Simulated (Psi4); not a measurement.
**UBLYP/def2-TZVPP run of CH3O (hydroxymethyl radical)**

Aim: the vertical doublet–quartet gap of CH3O (hydroxymethyl radical) at UBLYP/def2-TZVPP, from 2 runs. 

The results are computed with Psi4 1.11.

### 1 The system as given

CH3O has 5 atoms, charge 0, and is taken as a doublet. As SMILES, `[CH2]O`. Geometry: relaxed at PBE0-D4/def2-TZVP. This is one conformer, not always the lowest.

Bond lengths: C1–O2 1.357 Å, C1–H3 1.080 Å, C1–H4 1.084 Å, O2–H5 0.960 Å. Angles: C1–O2–H5 109.6°, O2–C1–H3 113.9°, O2–C1–H4 119.2°, H3–C1–H4 121.2°.

### 2 Energy and forces at UBLYP/def2-TZVPP

ch3o.inp reads:

```
memory 1600 MB

molecule {
  0 2
  C     -0.327200    -0.313600     0.020200
  O      0.269400     0.900700     0.120200
  H     -1.375200    -0.266500    -0.236200
  H      0.274300    -1.179600    -0.230000
  H      1.208500     0.785300     0.284400
  symmetry c1
  no_reorient
  no_com
}

set {
  basis                def2-TZVPP
  reference            uks
  puream               true
  e_convergence        1e-09
  d_convergence        1e-08
  scf_type             pk
  dft_radial_points    99
  dft_spherical_points 590
  maxiter              100
}

gradient('blyp')
print_variables()
```

Launch:

```
$ psi4 -n 1 ch3o.inp ch3o.out
```

ch3o.out, cut to the lines that bear on the results:

```text
[...]
  Running in c1 symmetry.
[...]
  Nuclear repulsion =   35.444448525941397
[...]
  Multiplicity = 2
[...]
  Nalpha       = 9
  Nbeta        = 8
[...]
    Number of basis functions: 104
[...]
   @UKS iter   1:  -114.82847425181674   -1.61455e-01   7.24845e-03 ADIIS/DIIS
[...]
   @UKS iter  12:  -115.08030839340192   -6.33804e-12   9.78225e-09 DIIS
[...]
   @S^2 Observed:                7.527755286E-01
[...]
    Orbital Energies [Eh]
    ---------------------
    Alpha Occupied:
       1A    -18.810625     2A     -9.946678     3A     -0.970808
       4A     -0.604113     5A     -0.476718     6A     -0.401859
       7A     -0.346956     8A     -0.308561     9A     -0.130827
    Alpha Virtual:
      10A     -0.001916    11A      0.057260    12A      0.097957
      13A      0.135556    14A      0.193566    15A      0.196252
      16A      0.241811    17A      0.289000    18A      0.330898
      19A      0.407320    20A      0.420382    21A      0.433569
      22A      0.443373    23A      0.484322    24A      0.553974
      25A      0.666029    26A      0.670388    27A      0.709307
[...]
  @UKS Final Energy:  -115.08030839340192
   => Energetics <=
    Nuclear Repulsion Energy =             35.4444485259413966
    One-Electron Energy =                -226.4394861953779809
    Two-Electron Energy =                  90.9946039869825256
    DFT Exchange-Correlation Energy =     -15.0798747109478573
    Empirical Dispersion Energy =           0.0000000000000000
    VV10 Nonlocal Energy =                  0.0000000000000000
    Total Energy =                       -115.0803083934019213
[...]
 Multipole Moments:
 ------------------------------------------------------------------------------------
     Multipole            Electronic (a.u.)      Nuclear  (a.u.)        Total (a.u.)
 ------------------------------------------------------------------------------------
 L = 1.  Multiply by 2.5417464519 to convert [e a0] to [Debye]
 Dipole X            :         -0.0401346            0.5661619            0.5260273
 Dipole Y            :         -9.0377183            8.8121709           -0.2255474
 Dipole Z            :         -1.7715097            1.7026432           -0.0688665
 Magnitude           :                                                    0.5764712
[...]
  -Total Gradient:
     Atom            X                  Y                   Z
    ------   -----------------  -----------------  -----------------
       1        0.006850958897     0.012986051287     0.000388807215
       2        0.002140821082    -0.016004894890     0.000078148791
       3        0.003027982989    -0.000040492152     0.000678412632
       4       -0.001556446835     0.002782880987     0.000550603051
       5       -0.010463910340     0.000276136958    -0.001695871574
[...]
```

It took 48 s on 1 thread of AMD EPYC 7R43 (Zen 3), shared host; peak memory 0.63 GiB.

### 3 The quartet

ch3o.in reads:

```
memory 1600 mb

molecule {
  0 4
  C
  O 1 1.356634
  H 1 1.079937 2 113.90508
  H 1 1.083678 3 121.24353 2 -153.31753
  H 2 0.960306 1 109.57834 3 -175.79813
  units angstrom
  symmetry c1
  no_reorient
  no_com
}

set {
  basis def2-TZVPP
  reference uks
  puream true
  e_convergence 1e-09
  d_convergence 1e-08
  scf_type pk
  dft_radial_points 99
  dft_spherical_points 590
  maxiter 100
}

e, wfn = gradient('blyp', return_wfn=True)
```

Launch:

```
$ psi4 ch3o.in ch3o.out -n 1
```

ch3o.out, cut to the lines that bear on the results:

```text
[...]
  Running in c1 symmetry.
[...]
  Nuclear repulsion =   35.444449488791371
[...]
  Multiplicity = 4
[...]
  Nalpha       = 10
  Nbeta        = 7
[...]
    Number of basis functions: 104
[...]
   @UKS iter   1:  -114.56630266586761    1.00717e-01   6.05438e-03 ADIIS/DIIS
[...]
   @UKS iter  14:  -114.76912146324199   -4.06430e-12   9.34337e-09 DIIS
[...]
   @S^2 Observed:                3.753503336E+00
[...]
  @UKS Final Energy:  -114.76912146324199
   => Energetics <=
    Nuclear Repulsion Energy =             35.4444494887913706
    One-Electron Energy =                -224.6719019212063699
    Two-Electron Energy =                  89.4159375702035675
    DFT Exchange-Correlation Energy =     -14.9576066010305642
    Empirical Dispersion Energy =           0.0000000000000000
    VV10 Nonlocal Energy =                  0.0000000000000000
    Total Energy =                       -114.7691214632419872
[...]
 Multipole Moments:
 ------------------------------------------------------------------------------------
     Multipole            Electronic (a.u.)      Nuclear  (a.u.)        Total (a.u.)
 ------------------------------------------------------------------------------------
 L = 1.  Multiply by 2.5417464519 to convert [e a0] to [Debye]
 Dipole X            :         -0.3927306            0.4080288            0.0152982
 Dipole Y            :          1.5392050           -0.6466157            0.8925893
 Dipole Z            :          0.2808041           -1.3622012           -1.0813972
 Magnitude           :                                                    1.4022730
[...]
  -Total Gradient:
     Atom            X                  Y                   Z
    ------   -----------------  -----------------  -----------------
       1        0.037830059904    -0.046686887787     0.002718480070
       2       -0.032890163496    -0.097982256253     0.050012400659
       3        0.008129858220    -0.008730004169     0.015775938467
       4       -0.029344498886     0.023144336167    -0.002273902967
       5        0.016274504972     0.130255116484    -0.066233411396
[...]
```

Wall time 62 s (1 thread of AMD EPYC 7R43 (Zen 3), shared host); peak memory 0.64 GiB.

### 4 What came out

At UBLYP/def2-TZVPP:

```
                                        quantity          value
                           doublet: total energy  -115.08031 Eh
                          doublet: dipole moment         1.47 D
     doublet: HOMO energy (highest over α and β)       -3.56 eV
      doublet: LUMO energy (lowest over α and β)       -1.80 eV
                                   doublet: ⟨S²⟩          0.753
               doublet: largest force on an atom     0.830 eV/Å
                           quartet: total energy  -114.76912 Eh
                          quartet: dipole moment         3.56 D
     quartet: HOMO energy (highest over α and β)       -0.97 eV
                                   quartet: ⟨S²⟩          3.754
               quartet: largest force on an atom     7.561 eV/Å
vertical energy of the quartet above the doublet       8.468 eV
```

In words: At this shape the quartet lies 8.47 eV (817 kJ/mol) above the doublet. The largest force (doublet) is 0.83 eV/Å: the shape isn't a stationary point for this species at this level.
